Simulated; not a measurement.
Born–Oppenheimer molecular dynamics of C$_{4}$H$_{5}$FO (11 atoms, charge 0, multiplicity 1). It starts from a relaxed structure.

All numbers below come from RKS r2SCAN-D4/6-31G.

* ensemble: NVT, Langevin thermostat
* time step: 0.5 fs
* steps asked: 400
* set temperature: 300 K
* friction: 0.005 /fs
* seed: 737375

Frames 2.5 fs apart, positions in Å, forces in eV/Å.

Velocities at 45 fs (Å/ps):

```
C 5.81 -4.19 1.35
O -1.46 -0.15 0.53
C -4.23 1.30 -0.37
F 0.95 0.05 -3.90
C -4.02 0.99 0.14
C -5.35 -4.24 2.48
H -1.51 -15.57 6.08
H 2.17 3.98 -0.39
H -3.10 -41.46 12.62
H 0.60 -5.79 -13.54
H 12.53 -12.78 5.44
```

```xyz
11
Properties=species:S:1:pos:R:3:forces:R:3 time_fs=45 energy_less_start_eV=0.145 T=176
C -0.328 -0.754 1.647 0.00 0.30 -0.10
O 0.548 0.203 0.896 -0.25 -0.78 0.79
C 0.474 -0.026 -0.468 -0.81 -0.74 -0.35
F 0.941 -1.368 -0.819 0.08 0.45 0.37
C 0.612 1.052 -1.401 1.23 1.11 -0.87
C -0.597 0.533 -1.352 -1.14 -0.46 0.74
H 0.066 -1.768 1.513 -0.04 0.09 0.08
H -1.357 -0.696 1.235 0.34 0.00 0.24
H -0.308 -0.450 2.708 0.09 -0.02 -0.52
H 1.323 1.780 -1.774 -0.33 -0.07 -0.10
H -1.679 0.531 -1.540 0.83 0.13 -0.26
11
Properties=species:S:1:pos:R:3:forces:R:3 time_fs=47.5 energy_less_start_eV=0.179 T=150
C -0.314 -0.765 1.649 -0.32 -0.33 -0.25
O 0.545 0.203 0.900 -0.13 -0.92 0.93
C 0.463 -0.025 -0.469 -0.56 -0.73 -0.29
F 0.943 -1.366 -0.827 0.01 0.56 0.42
C 0.605 1.057 -1.404 0.46 0.55 -0.75
C -0.611 0.523 -1.344 1.54 -0.04 0.97
H 0.056 -1.799 1.528 -0.03 0.39 -0.27
H -1.347 -0.684 1.243 0.39 -0.11 0.27
H -0.312 -0.551 2.725 0.23 0.55 -0.35
H 1.319 1.762 -1.812 -0.33 -0.02 -0.05
H -1.637 0.500 -1.532 -1.26 0.11 -0.64
11
Properties=species:S:1:pos:R:3:forces:R:3 time_fs=50 energy_less_start_eV=0.178 T=172
C -0.302 -0.779 1.650 -0.16 -0.37 -0.17
O 0.541 0.201 0.908 0.03 -1.00 0.71
C 0.451 -0.027 -0.471 -0.12 -0.46 -0.04
F 0.944 -1.362 -0.834 -0.03 0.57 0.44
C 0.600 1.068 -1.408 -0.51 -0.42 -0.25
C -0.617 0.513 -1.331 1.09 0.31 0.48
H 0.043 -1.815 1.526 0.12 0.20 -0.51
H -1.319 -0.672 1.263 -0.18 -0.16 0.10
H -0.298 -0.623 2.728 0.30 0.85 -0.07
H 1.301 1.744 -1.845 0.06 0.37 -0.23
H -1.651 0.467 -1.558 -0.61 0.11 -0.46
11
Properties=species:S:1:pos:R:3:forces:R:3 time_fs=52.5 energy_less_start_eV=0.167 T=192
C -0.289 -0.797 1.651 0.00 -0.12 0.03
O 0.539 0.193 0.919 0.11 -0.99 0.11
C 0.437 -0.034 -0.476 0.51 -0.06 0.47
F 0.947 -1.355 -0.838 -0.04 0.43 0.41
C 0.594 1.078 -1.415 -0.88 -0.86 0.02
C -0.619 0.503 -1.317 -0.78 0.54 -0.54
H 0.033 -1.825 1.486 0.26 -0.05 -0.42
H -1.301 -0.672 1.291 -0.65 -0.11 -0.02
H -0.261 -0.646 2.729 0.30 0.69 -0.05
H 1.282 1.745 -1.887 0.04 0.31 -0.13
H -1.688 0.429 -1.608 1.12 0.21 0.11
11
Properties=species:S:1:pos:R:3:forces:R:3 time_fs=55 energy_less_start_eV=0.131 T=226
C -0.279 -0.816 1.653 -0.57 0.22 -0.17
O 0.538 0.182 0.930 0.04 -0.86 -0.48
C 0.424 -0.040 -0.477 1.07 0.32 0.81
F 0.950 -1.346 -0.841 -0.04 0.27 0.38
C 0.586 1.085 -1.422 -0.83 -0.89 0.12
C -0.623 0.495 -1.305 -0.89 0.84 -1.17
H 0.042 -1.831 1.420 0.17 -0.07 -0.05
H -1.324 -0.682 1.320 0.06 -0.16 0.21
H -0.209 -0.631 2.726 0.22 0.23 -0.15
H 1.266 1.761 -1.927 -0.28 -0.07 0.16
H -1.672 0.410 -1.660 1.04 0.18 0.33
11
Properties=species:S:1:pos:R:3:forces:R:3 time_fs=57.5 energy_less_start_eV=0.142 T=207
C -0.273 -0.836 1.652 -0.66 0.30 -0.33
O 0.535 0.167 0.941 0.00 -0.58 -1.08
C 0.419 -0.046 -0.473 1.18 0.85 0.70
F 0.952 -1.337 -0.843 0.02 0.03 0.33
C 0.576 1.087 -1.431 -0.87 -1.05 0.49
C -0.629 0.491 -1.297 1.02 1.06 -0.81
H 0.065 -1.839 1.353 -0.08 0.12 0.39
H -1.345 -0.694 1.361 0.54 -0.22 0.26
H -0.144 -0.598 2.708 0.07 -0.29 0.01
H 1.235 1.778 -1.950 -0.30 -0.20 0.23
H -1.603 0.403 -1.693 -0.91 -0.03 -0.19
11
Properties=species:S:1:pos:R:3:forces:R:3 time_fs=60 energy_less_start_eV=0.183 T=179
C -0.269 -0.854 1.651 -0.04 0.45 -0.15
O 0.534 0.151 0.947 -0.02 -0.18 -1.48
C 0.420 -0.047 -0.464 1.03 1.03 0.46
F 0.953 -1.329 -0.843 0.11 -0.14 0.30
C 0.560 1.083 -1.436 -0.25 -0.73 0.69
C -0.629 0.488 -1.293 0.74 0.76 -0.73
H 0.084 -1.833 1.310 -0.15 -0.14 0.58
H -1.339 -0.721 1.418 0.13 -0.09 0.02
H -0.075 -0.577 2.681 -0.07 -0.64 0.35
H 1.200 1.789 -1.957 -0.22 -0.22 0.20
H -1.576 0.391 -1.731 -1.27 -0.11 -0.24
11
Properties=species:S:1:pos:R:3:forces:R:3 time_fs=62.5 energy_less_start_eV=0.202 T=162
C -0.264 -0.871 1.650 0.77 0.62 0.38
O 0.533 0.135 0.946 -0.06 0.21 -1.45
C 0.423 -0.042 -0.452 0.72 0.94 0.04
F 0.954 -1.319 -0.842 0.20 -0.27 0.25
C 0.544 1.077 -1.439 0.48 -0.30 0.80
C -0.627 0.489 -1.293 -1.85 -0.04 -1.32
H 0.097 -1.827 1.297 -0.06 -0.60 0.48
H -1.324 -0.757 1.476 -0.57 0.12 -0.23
H -0.014 -0.584 2.666 -0.19 -0.79 0.45
H 1.160 1.789 -1.958 0.07 0.01 0.00
H -1.613 0.372 -1.766 0.48 0.10 0.59
11
Properties=species:S:1:pos:R:3:forces:R:3 time_fs=65 energy_less_start_eV=0.160 T=203
C -0.255 -0.884 1.651 0.83 0.18 0.80
O 0.531 0.121 0.939 -0.11 0.35 -0.71
C 0.429 -0.033 -0.437 0.11 0.67 -0.85
F 0.956 -1.312 -0.841 0.26 -0.26 0.22
C 0.530 1.070 -1.435 0.96 0.20 0.61
C -0.635 0.488 -1.300 -2.16 -0.61 -0.85
H 0.112 -1.855 1.317 -0.21 -0.26 0.30
H -1.334 -0.787 1.516 -0.11 0.17 -0.21
H 0.042 -0.635 2.676 -0.39 -0.62 0.07
H 1.131 1.786 -1.967 0.14 0.01 0.01
H -1.628 0.353 -1.766 0.68 0.18 0.61
11
Properties=species:S:1:pos:R:3:forces:R:3 time_fs=67.5 energy_less_start_eV=0.137 T=218
C -0.244 -0.899 1.657 0.33 -0.48 0.68
O 0.529 0.110 0.926 -0.11 0.29 0.56
C 0.436 -0.020 -0.426 -0.61 0.18 -1.83
F 0.959 -1.307 -0.840 0.28 -0.18 0.17
C 0.521 1.064 -1.427 0.77 0.52 0.21
C -0.652 0.486 -1.310 -0.04 -0.60 0.37
H 0.123 -1.899 1.357 -0.40 0.30 0.01
H -1.352 -0.810 1.548 0.72 0.13 -0.17
H 0.071 -0.716 2.690 -0.37 -0.10 -0.03
H 1.108 1.780 -1.984 0.11 -0.10 0.16
H -1.611 0.330 -1.734 -0.70 0.04 -0.14
11
Properties=species:S:1:pos:R:3:forces:R:3 time_fs=70 energy_less_start_eV=0.170 T=188
C -0.230 -0.918 1.664 0.11 -0.46 0.57
O 0.528 0.101 0.916 -0.08 0.18 1.57
C 0.438 -0.006 -0.424 -0.99 -0.58 -2.02
F 0.963 -1.303 -0.838 0.27 -0.08 0.10
C 0.517 1.059 -1.417 0.04 0.55 -0.19
C -0.668 0.481 -1.320 0.90 -0.46 0.84
H 0.110 -1.926 1.395 -0.19 0.14 -0.46
H -1.334 -0.826 1.576 0.58 0.16 -0.25
H 0.073 -0.800 2.704 -0.12 0.42 0.06
H 1.087 1.763 -1.996 0.31 0.08 0.11
H -1.636 0.308 -1.703 -0.83 0.05 -0.33
11
Properties=species:S:1:pos:R:3:forces:R:3 time_fs=72.5 energy_less_start_eV=0.218 T=165
C -0.214 -0.938 1.671 0.51 -0.17 0.61
O 0.528 0.092 0.912 0.01 0.15 1.89
C 0.432 0.004 -0.429 -1.04 -1.32 -1.50
F 0.968 -1.297 -0.835 0.25 -0.08 -0.01
C 0.515 1.058 -1.407 -0.64 0.62 -0.65
C -0.681 0.471 -1.327 -0.12 -0.40 0.45
H 0.078 -1.946 1.411 0.20 -0.26 -0.74
H -1.286 -0.836 1.582 -0.49 0.30 -0.30
H 0.065 -0.857 2.723 0.09 0.66 -0.05
H 1.083 1.750 -1.999 0.36 0.15 0.13
H -1.705 0.290 -1.692 0.86 0.34 0.18
```

Of the whole run (200 fs, mean temperature of the second half 243 K): The mean temperature of the second half is 19 % below the set value. A run of 0.2 ps of so small a system gives no equilibrium averages. Limits of this set-up: no polarisation functions.

Run time: 31 min on 2 threads of Arm Neoverse N1 (shared host), peak memory 0.14 GiB.
